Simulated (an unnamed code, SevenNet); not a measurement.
## Lattice constant a of bcc Be (high-temperature phase) at several levels of theory

No measured value is used here.

```
level (code)              value (Å)
------------------------  ---------
SevenNet-l3i5 (SevenNet)      2.501
LDA (unnamed code)                    [?]
PBE (unnamed code)                  2.501
PBEsol (unnamed code)                 [?]
PBE-D4 (unnamed code)               2.485
rVV10 (unnamed code)                2.489
r²SCAN (unnamed code)               2.501
```

**Question.** Fill in the missing entries.

**Answer.** 
- LDA (unnamed code), value (Å): 2.462
- PBEsol (unnamed code), value (Å): 2.493

SevenNet-l3i5, LDA, PBE, PBEsol, PBE-D4, rVV10, r²SCAN: the relaxation could not lower the start's symmetry, so the cell can be a saddle point above a distorted one. LDA, PBE, PBEsol, PBE-D4, rVV10, r²SCAN: symmetry holds this phase in the static calculation, where it need not be a minimum. The unnamed code's density-functional and Hartree–Fock values are scalar-relativistic unless marked +SOC, with PAW data made under PBE.

Machine-learned potentials (SevenNet-l3i5) are trained on DFT data, which may include these solids.
